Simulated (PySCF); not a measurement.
# C₅H₁₀S: a tour of settings, part 2 of 2

PySCF 2.14.0. Atoms count from 0.

### Step 6. J couplings: PBE0/cc-pVDZ

What the job is given:

```
{"job": {"kind": "j", "xc": "PBE0", "basis": "cc-pVDZ"}, "charge": 0, "multiplicity": 1}
C     -0.027281    -1.500954     0.185880
C     -0.025639     0.030398     0.063497
C     -0.861937     0.443602    -1.158422
C      1.402936     0.548101    -0.074450
C     -0.703008     0.585565     1.275277
S     -0.083674     1.651726     2.315324
H      0.554736    -1.812954     1.050202
H     -1.041355    -1.879146     0.296287
H      0.412478    -1.942470    -0.705185
H     -0.885899     1.526803    -1.254473
H     -0.424196     0.025836    -2.061765
H     -1.883630     0.080875    -1.068508
H      1.997790     0.250372     0.785863
H      1.410076     1.633938    -0.131133
H      1.864440     0.148034    -0.973701
H     -1.713436     0.219218     1.443896
```

With the program's defaults for keys left out, this is: PBE0/cc-pVDZ indirect spin-spin coupling, non-relativistic, gas phase.

Standard output:

```text
coarse grid: 13256 points
cycle   1  E = -594.2931584669  dE =  5.623e-01  |g| = 3.979e-01  |ddm| = 6.989e+00
cycle   2  E = -594.2704034179  dE =  2.276e-02  |g| = 5.078e-01  |ddm| = 1.696e+00
cycle   3  E = -594.3352699307  dE = -6.487e-02  |g| = 1.287e-01  |ddm| = 9.270e-01
cycle   4  E = -594.3396398663  dE = -4.370e-03  |g| = 3.400e-02  |ddm| = 2.379e-01
cycle   5  E = -594.3399471185  dE = -3.073e-04  |g| = 1.042e-02  |ddm| = 7.326e-02
cycle   6  E = -594.3399773461  dE = -3.023e-05  |g| = 1.527e-03  |ddm| = 2.106e-02
cycle   7  E = -594.3399778599  dE = -5.138e-07  |g| = 4.678e-04  |ddm| = 3.136e-03
final grid: 121512 points
cycle   8  E = -594.3531751144  dE = -2.340e-05  |g| = 1.181e-02  |ddm| = 7.276e-02
cycle   9  E = -594.3530840566  dE =  9.106e-05  |g| = 2.126e-02  |ddm| = 5.325e-02
cycle  10  E = -594.3532112912  dE = -1.272e-04  |g| = 3.096e-03  |ddm| = 3.581e-02
cycle  11  E = -594.3532139089  dE = -2.618e-06  |g| = 2.624e-04  |ddm| = 4.998e-03
cycle  12  E = -594.3532139258  dE = -1.690e-08  |g| = 9.178e-05  |ddm| = 5.978e-04
cycle  13  E = -594.3532139277  dE = -1.895e-09  |g| = 2.659e-05  |ddm| = 1.682e-04
cycle  14  E = -594.3532139279  dE = -1.837e-10  |g| = 4.299e-06  |ddm| = 5.230e-05
converged SCF energy = -594.3532139279

Indirect spin-spin couplings (Hz)
  i      j    bonds     total        FC       PSO       DSO        SD
  0 C    1 C    1     45.332    45.480    -0.409     0.261         -
  0 C    2 C    2     -2.150    -2.054    -0.113     0.017         -
  0 C    3 C    2     -0.628    -0.503    -0.143     0.019         -
  0 C    4 C    2     -3.479    -3.470    -0.067     0.057         -
  0 C    5 S    3      1.012     0.892     0.135    -0.014         -
  0 C    6 H    1    131.543   130.075     0.697     0.772         -
  0 C    7 H    1    129.598   128.079     0.743     0.776         -
  0 C    8 H    1    132.941   131.465     0.704     0.772         -
  0 C    9 H    3      7.333     7.476     0.292    -0.435         -
  0 C   10 H    3      2.496     2.475    -0.020     0.041         -
  0 C   11 H    3      1.800     1.754    -0.003     0.049         -
  0 C   12 H    3      1.754     1.703    -0.019     0.070         -
  0 C   13 H    3      6.852     6.985     0.292    -0.425         -
  0 C   14 H    3      1.806     1.778    -0.007     0.035         -
  0 C   15 H    3      2.692     2.609    -0.004     0.088         -
  1 C    2 C    1     44.823    44.964    -0.402     0.261         -
  1 C    3 C    1     52.355    52.757    -0.670     0.268         -
  1 C    4 C    1     52.491    54.766    -2.590     0.315         -
  1 C    5 S    2     -2.341    -0.700    -1.638    -0.003         -
  1 C    6 H    2     -1.860    -1.970     0.075     0.035         -
  1 C    7 H    2     -1.954    -2.063     0.093     0.016         -
  1 C    8 H    2     -1.966    -2.062     0.059     0.037         -
  1 C    9 H    2     -1.836    -1.951     0.079     0.036         -
  1 C   10 H    2     -1.921    -2.019     0.058     0.039         -
  1 C   11 H    2     -1.935    -2.046     0.093     0.018         -
  1 C   12 H    2     -2.319    -2.452     0.074     0.059         -
  1 C   13 H    2     -2.343    -2.490     0.087     0.060         -
  1 C   14 H    2     -1.243    -1.307     0.032     0.033         -
  1 C   15 H    2      6.131     6.416    -0.288     0.002         -
  2 C    3 C    2     -0.699    -0.578    -0.140     0.019         -
  2 C    4 C    2     -4.042    -4.040    -0.061     0.059         -
  2 C    5 S    3      1.155     1.011     0.157    -0.013         -
  2 C    6 H    3      7.365     7.508     0.292    -0.435         -
  2 C    7 H    3      1.756     1.708     0.001     0.046         -
  2 C    8 H    3      2.580     2.557    -0.021     0.044         -
  2 C    9 H    1    131.851   130.393     0.685     0.773         -
  2 C   10 H    1    132.874   131.404     0.698     0.773         -
  2 C   11 H    1    129.656   128.142     0.738     0.776         -
  2 C   12 H    3      6.716     6.851     0.291    -0.426         -
  2 C   13 H    3      1.575     1.529    -0.013     0.060         -
  2 C   14 H    3      2.037     2.005    -0.015     0.047         -
  2 C   15 H    3      2.483     2.411     0.007     0.065         -
  3 C    4 C    2     -0.324    -0.157    -0.208     0.041         -
  3 C    5 S    3      2.118     2.307    -0.194     0.005         -
  3 C    6 H    3      1.982     1.940    -0.020     0.063         -
  3 C    7 H    3      6.497     6.649     0.278    -0.430         -
  3 C    8 H    3      1.537     1.507    -0.020     0.050         -
  3 C    9 H    3      1.926     1.880    -0.016     0.062         -
  3 C   10 H    3      1.629     1.596    -0.020     0.053         -
  3 C   11 H    3      6.548     6.697     0.281    -0.429         -
  3 C   12 H    1    133.559   132.018     0.693     0.848         -
  3 C   13 H    1    133.937   132.412     0.674     0.851         -
  3 C   14 H    1    129.451   127.812     0.826     0.812         -
  3 C   15 H    3      2.500     2.683     0.253    -0.436         -
  4 C    5 S    1    -23.668    -6.180   -17.524     0.035         -
  4 C    6 H    3      1.779     1.546     0.047     0.186         -
  4 C    7 H    3      2.561     2.548    -0.185     0.199         -
  4 C    8 H    3      7.025     7.084     0.302    -0.360         -
  4 C    9 H    3      1.859     1.613     0.053     0.193         -
  4 C   10 H    3      6.690     6.739     0.311    -0.360         -
  4 C   11 H    3      2.480     2.442    -0.162     0.200         -
  4 C   12 H    3      1.572     1.697    -0.233     0.108         -
  4 C   13 H    3      1.711     1.878    -0.283     0.116         -
  4 C   14 H    3      7.644     7.809     0.214    -0.379         -
  4 C   15 H    1    158.143   158.504    -1.441     1.081         -
  5 S    7 H    4     -0.315    -0.028    -0.219    -0.068         -
  5 S    8 H    4      0.478     0.553     0.021    -0.096         -
  5 S   10 H    4      0.509     0.569     0.035    -0.096         -
  5 S   11 H    4     -0.292    -0.035    -0.190    -0.066         -
  5 S   12 H    4     -0.184    -0.098    -0.128     0.042         -
  5 S   13 H    4     -0.214    -0.134    -0.132     0.052         -
  5 S   14 H    4      0.602     0.711    -0.010    -0.099         -
  5 S   15 H    2     -2.237     0.945    -3.077    -0.105         -
  6 H    7 H    2    -11.251   -10.860     1.925    -2.317         -
  6 H    8 H    2    -11.542   -11.125     1.920    -2.337         -
  6 H    9 H    4      2.161     2.663     1.345    -1.847         -
  6 H   10 H    4     -0.537    -0.113     1.095    -1.519         -
  6 H   11 H    4     -0.482    -0.069     1.102    -1.516         -
  6 H   12 H    4      0.323    -0.231    -1.014     1.568         -
  6 H   13 H    4     -0.455    -0.069     1.079    -1.464         -
  6 H   14 H    4     -0.276    -0.189     0.381    -0.469         -
  7 H    8 H    2    -11.565   -11.142     1.921    -2.345         -
  7 H    9 H    4     -0.489    -0.078     1.098    -1.509         -
  7 H   10 H    4     -0.323    -0.225     0.384    -0.482         -
  7 H   11 H    4      0.269    -0.213    -0.967     1.449         -
  7 H   12 H    4     -0.388     0.008     1.072    -1.468         -
  7 H   13 H    4      2.365     2.867     1.329    -1.831         -
  7 H   14 H    4     -0.477    -0.049     1.096    -1.525         -
  7 H   15 H    4      0.429    -0.250    -0.996     1.676         -
  8 H    9 H    4     -0.526    -0.102     1.097    -1.521         -
  8 H   10 H    4      0.267    -0.184    -0.969     1.420         -
  8 H   11 H    4     -0.317    -0.227     0.365    -0.455         -
  8 H   12 H    4     -0.215    -0.163     0.347    -0.399         -
  8 H   13 H    4     -0.270     0.127     1.097    -1.494         -
  8 H   14 H    4      0.234    -0.208    -0.930     1.372         -
  8 H   15 H    4     -0.219     0.122     1.107    -1.449         -
  9 H   10 H    2    -11.529   -11.116     1.916    -2.329         -
  9 H   11 H    2    -11.261   -10.872     1.923    -2.311         -
  9 H   12 H    4     -0.463    -0.068     1.096    -1.491         -
  9 H   13 H    4      0.326    -0.218    -0.973     1.517         -
  9 H   14 H    4     -0.261    -0.191     0.351    -0.421         -
 10 H   11 H    2    -11.581   -11.159     1.919    -2.341         -
 10 H   12 H    4     -0.244     0.150     1.083    -1.477         -
 10 H   13 H    4     -0.235    -0.175     0.375    -0.435         -
 10 H   14 H    4      0.240    -0.220    -0.970     1.431         -
 10 H   15 H    4     -0.193     0.155     1.112    -1.461         -
 11 H   12 H    4      2.370     2.872     1.330    -1.832         -
 11 H   13 H    4     -0.445    -0.049     1.075    -1.472         -
 11 H   14 H    4     -0.436    -0.011     1.092    -1.517         -
 11 H   15 H    4      0.407    -0.241    -0.925     1.572         -
 12 H   13 H    2    -11.932   -11.757     1.828    -2.003         -
 12 H   14 H    2    -11.166   -10.845     1.913    -2.234         -
 12 H   15 H    4     -1.081    -0.497     0.961    -1.544         -
 13 H   14 H    2    -11.221   -10.906     1.910    -2.225         -
 13 H   15 H    4     -1.114    -0.485     0.983    -1.611         -
 14 H   15 H    4      0.318     0.870     1.287    -1.838         -
```

It took 36 s on 1 thread of Arm Neoverse V1, shared host; peak memory 0.75 GiB.

The basis is not made for couplings: without tight functions at the nuclei these values are rough.

In short: J(C4,H15) 158.1 Hz, J(C0,H6) 131.7 Hz, J(C1,C4) 52.5 Hz (means over like pairs).

### Step 7. Run by run: spin-spin couplings

Couplings (Hz), each a mean over the pairs like the one named, with basis size and wall time:

```
                            run  C4–H15  C0–H6  C1–C4  C0–C1  C4–S5  H6–H7  C1–H15  functions  time
PBE0/aug-pcSseg-1 in chloroform   179.0  144.6   58.6   51.7  -26.1  -13.7     4.5        253  87 s
                   PBE0/cc-pVDZ   158.1  131.7   52.5   47.5  -23.7  -11.4     6.1        138  36 s
```

### Step 8. What came out

This closing draws on all 2 parts.

| quantity | value |
| --- | --- |
| 13C shifts against TMS (PBE0/pcSseg-1, means over atoms taken as alike) | 278.6, 53.2, 29.2 ppm |
| 1H shifts against TMS (PBE0/pcSseg-1, means over atoms taken as alike) | 11.72, 1.23 ppm |
| 33S shifts against CS2 (PBE0/pcSseg-1) | 1029 ppm |
| surface potential, least and greatest | -1.07 V and 0.95 V |
| largest coupling of the table (PBE0/aug-pcSseg-1) | 1J(C,H) C4–H15, 179.0 Hz |
| range of J(C4,H15), mean over like pairs | 158.1 to 179.0 Hz |
| property runs in this session | 5, of which 1 failed and 1 gave unsound results |

Single values in the summary come from the first run of each kind that ended normally (PBE0/pcSseg-1; PBE0/aug-pcSseg-1), which need not be the best level. The most deshielded carbon is C4 (thiocarbonyl carbon), at 278.6 ppm: low-lying n→π* states of the double bond to the heteroatom give a large paramagnetic term (-348 ppm). At PBE0/pcSseg-1: Shielding is most anisotropic at S5 (span 2728 ppm, paramagnetic term -1582 ppm). At PBE0/pcSseg-1, counted by nearest atom on the grid, the HOMO lies on S5 80 %, the LUMO on S5 42 %; C4 40 %. Of the pairs tabulated at PBE0/aug-pcSseg-1, C4–H15 couples most strongly (179.0 Hz; Fermi contact 179.3 Hz). The coupling C4–H15, as a mean over pairs of its kind, runs from 158.1 Hz (PBE0/cc-pVDZ) to 179.0 Hz (PBE0/aug-pcSseg-1 in chloroform). Couplings from bases without tight functions are rough.
